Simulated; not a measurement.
The first iterations of a band of ClH + H6Si2 (10 atoms, charge 0, multiplicity 1).

Level of theory: RKS B3LYP-D4/def2-SVP.

| Item | Value |
| --- | --- |
| movable images | 7 |
| climbing image | yes |
| spring | 5.0 eV/Å² |
| optimiser | quadratic models (default) |
| start path | through a guess of the saddle point |
| force threshold | 0.03 eV/Å |
| iteration limit | 60 |
| end points | relaxed |

First end point:

```xyz
10
Properties=species:S:1:pos:R:3
Si 0.328 -0.072 0.060
Si 0.257 -0.021 2.418
H -0.883 -0.836 2.936
H 1.512 -0.596 2.989
H 0.106 1.373 2.925
H 1.750 -0.192 -0.383
H -0.244 1.172 -0.526
H -0.422 -1.254 -0.454
Cl -3.104 0.679 1.098
H -3.060 -0.254 1.990
```

Last end point:

```xyz
10
Properties=species:S:1:pos:R:3
Si -0.416 0.299 -0.705
Si -0.226 -0.350 3.283
H -0.584 -0.798 4.659
H 0.998 -1.073 2.832
H 0.039 1.116 3.286
H 0.616 0.716 0.281
H -0.059 0.805 -2.057
H -0.534 -1.182 -0.727
Cl -2.244 1.119 -0.151
H -1.348 -0.650 2.352
```

| iteration | highest image above the first end (eV) | largest band force component (eV/Å) |
| --- | --- | --- |
| 1 | 4.861 | 7.225 |
| 2 | 2.946 | 3.310 |
| 3 | 2.116 | 1.564 |
| 4 | 2.103 | 1.296 |
| 5 | 2.289 | 1.443 |
| 6 | 2.314 | 1.360 |
| 7 | 2.189 | 1.641 |
| 8 | 1.965 | 1.608 |
| 9 | 1.725 | 1.462 |
| 10 | 1.487 | 0.661 |

Task: Does the band converge within its limit, and where does its top end?

Result: It converged. It ended after 31 iterations with the highest image 1.795 eV above the first end. Neighbouring images differ by up to 1.5 eV, so the band resolves the path poorly. A vibrational analysis at the climbing image gives one clearly imaginary mode, 888i cm⁻¹: a first-order saddle point. The orbitals stay closed-shell, which can raise the energy where a bond breaks towards radicals; this wasn't checked here.

Run time: 2.4 min on 2 threads of AMD EPYC 9R45 96-Core Processor (Zen 5), with other jobs on the host, peak memory 0.21 GiB.
